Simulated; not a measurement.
Lattice constants (Å)

A. LiCl (rock salt, Fm-3m)
B. NaCl (rock salt, Fm-3m)
C. KCl (rock salt, Fm-3m)
D. RbCl (rock salt, Fm-3m)

Plane-wave PAW calculations with the program, its default PAW set. Each column's cells are at rest at that level. No structure search was made; lower ones may exist. Distinct lengths of the conventional cell; for sheets those of the run's cell.

| system | PBE | r2SCAN (own geometry) |
|---|---|---|
| A | 5.149 | [?] |
| B | 5.692 | [?] |
| C | 6.378 | 6.290 |
| D | 6.696 | [?] |

Q: Fill in the missing entries.

A: 
- A, r2SCAN (own geometry): 5.112
- B, r2SCAN (own geometry): 5.606
- D, r2SCAN (own geometry): 6.612
